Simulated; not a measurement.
Consider the isomerisation: `C=C/C=C/C` → `C=CC1CC1`.

Isolated molecules relaxed with PBE0-D4/def2-TZVP; ΔE leaves out vibrations. CCSD(T)/CBS adds triple-zeta CCSD(T) − MP2 to the extrapolated MP2 energy (def2 sets, frozen cores). DFT in def2-TZVPP. B3LYP here is the variant with VWN-RPA as its local correlation; programs differ in this. HSE06 is defined as in plane-wave codes. One conformer a species, not always the lowest.

`C=C/C=C/C`:

Cartesian coordinates in Å:
```
C -1.706 -0.529 1.968
C -0.600 -0.697 1.244
C -0.247 0.103 0.091
C 0.863 -0.072 -0.628
C 1.250 0.734 -1.816
H -1.924 -1.156 2.824
H -2.427 0.244 1.724
H 0.102 -1.482 1.518
H -0.944 0.891 -0.191
H 1.549 -0.865 -0.332
H 1.364 0.101 -2.702
H 2.215 1.227 -1.661
H 0.506 1.501 -2.038
```

`C=CC1CC1`:

Z-matrix (Å, degrees):
```
C
C 1 1.467
C 1 1.507 2 119.4
C 1 1.507 2 119.4 3 -69.2
H 1 1.085 2 115.1 3 145.4
C 2 1.327 1 125.2 3 -145.5
H 2 1.090 1 115.6 3 34.5
H 3 1.083 1 117.6 2 142.4
H 3 1.083 1 117.2 2 -0.2
H 4 1.083 1 117.2 2 0.2
H 4 1.083 1 117.6 2 -142.4
H 6 1.083 2 121.5 1 -180.0
H 6 1.085 2 121.4 1 0.0
```

```csv
level,ΔE (kJ/mol),difference from CCSD(T)/CBS
B3LYP-D4,55.2,10.0
r2SCANh-D4,39.3,-5.9
r2SCAN0-D4,34.8,-10.4
HSE06-D4,34.3,-10.9
BHLYP-D4,49.0,3.8
CAM-B3LYP-D4,44.5,-0.7
ωB97M-V,36.4,-8.8
PBE0,34.1,-11.1
r2SCANh,39.4,-5.8
r2SCAN0,35.0,-10.2
LC-ωPBE,15.3,-29.9
MP2/def2-TZVPP,34.1,-11.1
SCS-MP2/def2-TZVPP,40.3,-4.9
HF/def2-QZVPP,54.5,9.3
SCS-MP2/def2-QZVPP,41.1,-4.1
HF/CBS(def2),54.5,9.3
CCSD(T)/CBS,45.2,0
```

Q: What do rigid-rotor, harmonic-oscillator terms from PBE0-D4/def2-TZVP frequencies (298.15 K, 1 bar) make of the CCSD(T)/CBS value? (Best estimate.)

A: Computed: ΔZPE = +3.7 kJ/mol, ΔH = +47.0 kJ/mol, ΔS = -12 J/(mol·K), ΔG = +50.8 kJ/mol.

Largest T1 diagnostic among the species: 0.011.

From r2SCAN to r2SCAN0 (25 % exact exchange), in def2-TZVPP and without D4, ΔE moves by −7.6 kJ/mol. In def2-TZVPP, CCSD(T) changes the Hartree–Fock value by −10.5 kJ/mol (the triples alone add +2.0 kJ/mol) and MP2 changes it by −20.3 kJ/mol.

CCSD(T)/CBS has its own doubt, a few kJ/mol and more with outer-core shells, so smaller differences from it don't rank the levels.

Wall-clock times of runs on species here (13 atoms): PBE0-D4/def2-TZVPP single point (2 runs), 2.4 to 2.8 s each; BHLYP-D4/def2-TZVPP single point (2 runs), 2.5 to 3.2 s each; r2SCANh-D4/def2-TZVPP single point (2 runs), 4 to 4.1 s each; B97M-V/def2-TZVPP single point (2 runs), 8 to 8.5 s each; MP2/def2-QZVPP single point (2 runs), 26 s each; PBE0-D4/def2-TZVP vibrational analysis (2 runs), 2.5 to 3 min each. They ran on 4 threads of Arm Neoverse V1 or Intel Xeon Platinum 8259CL (where recorded). Some hosts were shared, so the times are rough. The program was a development build.
